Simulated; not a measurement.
Compare A (`C=CC(C)Cl`) with its isomer B (`CC/C=C\Cl`).

Isolated molecules relaxed with PBE0-D4/def2-TZVP; ΔE leaves out vibrations. CBS: MP2 limit from def2 TZ/QZ plus the TZ coupled-cluster correction, frozen cores. Functionals use def2-TZVPP. B3LYP here is the variant with VWN-RPA as its local correlation; programs differ in this. Each species was taken in one conformer, which may not be the lowest.

Task: Which isomer does CCSD(T)/CBS put lower? Give the gap. (An estimate is asked.)

Result: Computed: A, by 1.2 kcal/mol.

Task: Give E(B) − E(A) in kcal/mol with HF/def2-TZVPP, B3LYP, CCSD(T)/def2-TZVPP, CCSD/def2-TZVPP, BLYP-D4, B2PLYP, r2SCAN-D4. (An estimate is asked.)

Result: the program gave: HF/def2-TZVPP 1.7, B3LYP 0.0, CCSD(T)/def2-TZVPP 1.0, CCSD/def2-TZVPP 1.0, BLYP-D4 0.3, B2PLYP 0.4, r2SCAN-D4 -0.1. None reverses the order clearly.

Task: Does the order hold for the free energy at 298.15 K (harmonic terms from PBE0-D4)? (An estimate is asked.)

Result: Computed: Yes: G(B) − G(A) = +0.9 kcal/mol, for one conformer each. Modes under 60 cm⁻¹, often nearly free rotors, make the harmonic entropy too high.

Largest T1 diagnostic: 0.010.

Leaving LDA and LC-ωPBE aside and taking each functional with its dispersion term where it has one, the values, not all of them listed here, spread over 1.7 kcal/mol, from PBE-D4 to BHLYP-D4. In def2-TZVPP, CCSD(T) changes the Hartree–Fock value by −0.7 kcal/mol (the triples alone add −0.0 kcal/mol) and MP2 changes it by −0.9 kcal/mol.

Wall-clock times of runs on species here (12 atoms): BLYP-D4/def2-TZVPP single point (2 runs), 2.2 to 2.5 s each; PBE0-D4/def2-TZVPP single point (2 runs), 3.2 to 3.5 s each; r2SCAN-D4/def2-TZVPP single point (2 runs), 5 to 5.5 s each; CCSD(T)/def2-TZVPP single point (2 runs), 3.1 to 3.5 min each. They ran on 4 threads of Arm Neoverse V1. The hosts were shared with other jobs. The program was a development build.
